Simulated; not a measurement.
# C₂H₄O₂S: ring puckering

Program: an electronic-structure code. Level of theory: RKS r2SCAN-D4/def2-SVP. These are calculated values, not measurements.

## 1. Starting geometry

SMILES `SC1OCO1`, 9 atoms, charge 0, spin multiplicity 1.

Atoms are counted from 1 here; the program's logs count them from 0.

Bond lengths: S1–C2 1.843 Å, S1–H6 1.363 Å, C2–O3 1.417 Å, C2–O5 1.425 Å, C2–H7 1.116 Å, O3–C4 1.430 Å, C4–O5 1.425 Å, C4–H8 1.118 Å, C4–H9 1.118 Å. Angles: C2–S1–H6 95.0°, S1–C2–O3 110.9°, S1–C2–O5 116.9°, S1–C2–H7 108.1°, O3–C2–O5 93.4°, O3–C2–H7 114.8°, O5–C2–H7 112.4°, C2–O3–C4 86.9°, O3–C4–O5 92.9°, O3–C4–H8 113.0°, O3–C4–H9 113.1°, O5–C4–H8 113.0°, O5–C4–H9 113.8°, H8–C4–H9 110.3°, C2–O5–C4 86.8°.

Geometry (Å):

```xyz
9

S    -1.2988    1.6759    0.0111
C    -0.5892   -0.0223    0.1007
O     0.0676   -0.3594   -1.1089
C     1.2553   -0.5208   -0.3291
O     0.5888   -0.1882    0.8853
H    -2.2418    1.4614    0.9715
H    -1.4039   -0.7224    0.4024
H     1.6454   -1.5680   -0.3397
H     2.0650    0.1975   -0.6106
```

This geometry comes from a loose relaxation at PBE in a small basis, which is not shown.

## 3. Plan of the scan

First coordinate, ring dihedral C4–O5–C2–O3: 9 values from −40 to 40 °. Second coordinate, dihedral H6–S1–C2–O3: 10 values from −180 to 144 °, periodic.

Energies count from the relaxed molecule at the same level. Points are written as (first, second).

(The set-up runs are not shown.)

## 4. Grid point (30°, −144°)

input.yaml

```yaml
crystal:
  periodic: [false, false, false]
  atoms:
    - { symbol: S, position_ang: [-1.525048, 1.622116, -0.126149] }
    - { symbol: C, position_ang: [-0.806431, -0.06647, -0.142872] }
    - { symbol: O, position_ang: [0.247219, -0.601028, -0.910303] }
    - { symbol: C, position_ang: [1.418702, -0.312819, -0.153927] }
    - { symbol: O, position_ang: [0.275982, -0.489414, 0.667541] }
    - { symbol: H, position_ang: [-1.772179, 1.663994, 1.20154] }
    - { symbol: H, position_ang: [-1.632103, -0.695213, 0.232281] }
    - { symbol: H, position_ang: [2.063523, -1.188611, -0.309355] }
    - { symbol: H, position_ang: [1.785399, 0.699325, -0.408469] }
basis:
  gaussian: { orbitals: def2-SVP }
hamiltonian:
  xc: r2scan
  dispersion: d4
output:
  forces: true
relax:
  f_tol: 0.02
  max_steps: 50
  escape_saddle: false
  constraints: [{ sites: [3, 4, 1, 2] }, { sites: [5, 0, 1, 2] }]
scf:
  lower_state_search: "off"
```

Run with:

```bash
$ dft run input.yaml --threads 1 --pin off --max-ram 2560MiB --backend cpu --events-out ev --progress --plain --runs-dir out
```

What time and memory should one allow on 1 thread of Arm Neoverse V2, shared host?

About 15 s, with a peak of 0.12 GiB.
